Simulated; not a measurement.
This script for the Python package of the program (0.2.0) starts 3 runs on C4H3N, SMILES C=C[C]C#N. What input does the engine get in each?

`c4h3n.py`:
```python
import dft as az


def single_point(molecule, charge=0, unpaired=0):
    calc = (
        molecule.calculation()
        .basis(gaussian="def2-TZVP")
        .functional("b3lyp")
    )
    if charge:
        calc = calc.charge(charge)
    if unpaired:
        calc = calc.spin("collinear", total=unpaired)
    report = calc.run(threads=1).report
    if report["published_state_doubts"]:
        print("  doubts:", report["published_state_doubts"])
    return report["free_energy_ev"]

GEOMETRY = """
C    -1.33570    0.54400    0.09970
C    -0.40590   -0.33550   -0.27430
C     0.87990    0.12650   -0.87860
C     2.00070   -0.23140   -0.00580
N     2.88650   -0.51380    0.68330
H    -1.17830    1.61100   -0.02840
H    -2.26530    0.19750    0.53950
H    -0.58200   -1.39830   -0.13540
"""

molecule = az.Crystal.molecule()
for line in GEOMETRY.strip().splitlines():
    symbol, *xyz = line.split()
    molecule = molecule.atom(symbol, [float(v) for v in xyz])

parent = single_point(molecule, 0, 2)
cation = single_point(molecule, 1, 1)
print(f"E(N)   = {parent:.5f} eV")
print(f"E(N-1) = {cation:.5f} eV  (1 unpaired)")
print(f"vertical ionisation energy {cation - parent:.3f} eV")
other = single_point(molecule, 1, 3)
print(f"to the state with 3 unpaired electrons: {other - parent:.3f} eV")
```

Run 1:
```yaml
crystal:
  periodic: [false, false, false]
  atoms:
    - { symbol: C, position_ang: [-1.3357, 0.544, 0.0997] }
    - { symbol: C, position_ang: [-0.4059, -0.3355, -0.2743] }
    - { symbol: C, position_ang: [0.8799, 0.1265, -0.8786] }
    - { symbol: C, position_ang: [2.0007, -0.2314, -0.0058] }
    - { symbol: "N", position_ang: [2.8865, -0.5138, 0.6833] }
    - { symbol: H, position_ang: [-1.1783, 1.611, -0.0284] }
    - { symbol: H, position_ang: [-2.2653, 0.1975, 0.5395] }
    - { symbol: H, position_ang: [-0.582, -1.3983, -0.1354] }
basis:
  gaussian:
    orbitals: def2-TZVP
hamiltonian:
  xc: b3lyp
magnetization:
  spin_polarized: true
  initial_magnetization: 2.0
```

Run 2, against run 1:
```diff
-  initial_magnetization: 2.0
+  initial_magnetization: 1.0
+total_charge: 1.0
```

Run 3, against run 1:
```diff
-  initial_magnetization: 2.0
+  initial_magnetization: 3.0
+total_charge: 1.0
```

```console
$ python c4h3n.py
E(N)   = -5684.03311 eV
E(N-1) = -5674.64996 eV  (1 unpaired)
vertical ionisation energy 9.383 eV
to the state with 3 unpaired electrons: 10.870 eV
```

Total energies depend on the basis set; only differences at equal settings carry meaning. The geometry is a force-field or estimated start, not a minimum of this method, and the basis set is short of its limit. All parts are taken at fixed geometry, without zero-point energy. At an unrelaxed start these energies can be a whole eV from those at the minimum, and a small affinity can change sign. The run takes the species as open-shell (spin multiplicity 3), which needn't be its ground state. b3lyp holds the VWN-RPA fit, as in Gaussian; the form of ORCA and Turbomole is b3lyp5. Only the spin states typed were run; another state of an ion can lie lower, by up to an eV or two. Hardware and time: 24 s on 1 thread of Arm Neoverse V2, on a shared host, peak memory 0.42 GiB.
